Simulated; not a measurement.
System: 1,1,1,3,3-pentafluoropropane, C$_{3}$H$_{3}$F$_{5}$ (charge 0, singlet). SMILES: C(F)(CC(F)F)(F)F
Geometry from a B3LYP-D3(BJ)/def2-TZVP optimisation:
```
C
H 1 1.0898
H 1 1.0898 2 108.80
C 1 1.5127 2 107.43 3 117.73
F 4 1.3419 1 112.84 2 -175.55
F 4 1.3469 5 107.48 1 -121.97
F 4 1.3520 5 107.28 6 -115.07
C 1 1.5154 2 108.48 3 -118.67
F 8 1.3626 1 110.69 2 168.87
F 8 1.3672 9 107.36 1 118.12
H 8 1.0911 9 108.09 10 116.37
```
Charge 0, spin multiplicity 1.


Quantity: enthalpy of formation at 298 K (from the atomisation energy, B3LYP-D3(BJ)/def2-TZVP harmonic zero-point and thermal terms from the program, and the atoms' enthalpies of formation in the G2/97 table; no spin-orbit terms, and no core term in the frozen-core levels), in eV. Correlated levels leave the core frozen unless marked. Open shells are spin-unrestricted. No spin-orbit coupling. Non-relativistic. The coupled-cluster limit lacks core correlation, which all-electron functionals hold. CBS(X,Y): correlation extrapolated as X^-3; Hartree-Fock from the larger set.

```
level                                program  enthalpy of formation at 298 K (eV)
----------------------------  --------------  -----------------------------------
HF/aug-cc-pVDZ                       unnamed                                 2.51
BLYP-D4/def2-TZVPD           unnamed + dftd4                               -12.22
r2SCAN/def2-TZVPD                    unnamed                               -12.43
PBE0/6-31G*                          unnamed                               -12.91
PBE0-D3(BJ)/def2-TZVPD       unnamed + dftd3                               -12.45
PBE0-D4/def2-TZVP            unnamed + dftd4                               -12.49
PBE0/def2-TZVP                       unnamed                               -12.32
PBE0/def2-TZVPD                      unnamed                               -12.29
r2SCAN0-D4/def2-TZVPD        unnamed + dftd4                               -11.13
LC-wPBE-D4/def2-TZVPD        unnamed + dftd4                               -12.80
B2PLYP-D3(BJ)/def2-TZVPD     unnamed + dftd3                               -11.69
PBE-QIDH/def2-TZVPD                  unnamed                               -11.90
MP2/cc-pVTZ                          unnamed                               -12.74
RI-MP2/aug-cc-pVQZ                   unnamed                               -13.66
SCS-MP2/STO-3G                       unnamed                                -4.86
SCS-MP2/6-31G                        unnamed                                -3.94
CCSD/STO-3G                          unnamed                                -5.39
CCSD/aug-cc-pVDZ                     unnamed                                -8.35
CCSD/cc-pVDZ                         unnamed                                -7.61
CCSD(T)/cc-pVTZ                      unnamed                               -10.92
CCSD(T)/CBS(cc-pVTZ,cc-pVQZ)         unnamed                               -12.15
```
